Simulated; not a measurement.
Rock-salt MgSe, treated with G0W0@PBE (unnamed code hard PAW, contour deformation, complete-basis limit).

Run with largest k mesh 10×10×10 (not extrapolated in the mesh).

Cell (measured lattice):

```
MgSe
1.0
    0.00000     2.73000     2.73000
    2.73000     0.00000     2.73000
    2.73000     2.73000     0.00000
Mg Se
1 1
Cartesian
  0.00000   0.00000   0.00000
  2.73000   2.73000   2.73000
```

Estimate the band gap that the calculation returns.


band gap: 3.21 eV (indirect)

Note: cell and atoms aren't relaxed at this level; the gap holds a correction of +0.29 eV to the complete basis.

Spin–orbit coupling is not included.

Static lattice: no zero-point or thermal effects.
